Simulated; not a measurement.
# Band gap of spinel ZnGa2O4 at several levels of theory

No measured value is used here.

| level (code) | value (eV) | cell (Å³/atom) |
|---|---|---|
| LDA+SOC | 2.53 (indirect) | 10.34 |
| BLYP | 2.72 (indirect) | 10.34 |
| PBE+SOC | 2.61 (indirect) | 10.34 |
| PBE-D4 | 2.51 | 10.50 |
| rVV10 | 2.12 | 10.88 |
| r²SCAN+SOC | 3.21 (indirect) | 10.34 |
| B3LYP (VWN-RPA form) | 4.70 (indirect) | 10.34 |
| HSE06+SOC | 4.37 (indirect) | 10.34 |
| r²SCAN0 | 5.51 (indirect) | 10.34 |
| r²SCANh | 4.12 (indirect) | 10.34 |
| Hartree–Fock | 13.44 (indirect) | 10.34 |

Computed values are for a static lattice. Levels without +SOC have no spin–orbit coupling; where heavier elements are present it shifts gaps, mostly down, and can invert bands.  PBE-D4, rVV10: the gap is read on the k mesh or supercell of the run alone and can be too large. Values are at the measured cell (atoms relaxed with PBEsol); PBE-D4 at the level's own relaxed cell; rVV10 at the level's own relaxed cell; HSE06+SOC, r²SCAN0, r²SCANh and Hartree–Fock at the same measured cell, not relaxed at these levels. Cutoffs and k meshes differ between the levels. The program's density-functional and Hartree–Fock values are scalar-relativistic unless marked +SOC, with PAW data made under PBE.

The program is an electronic-structure code.
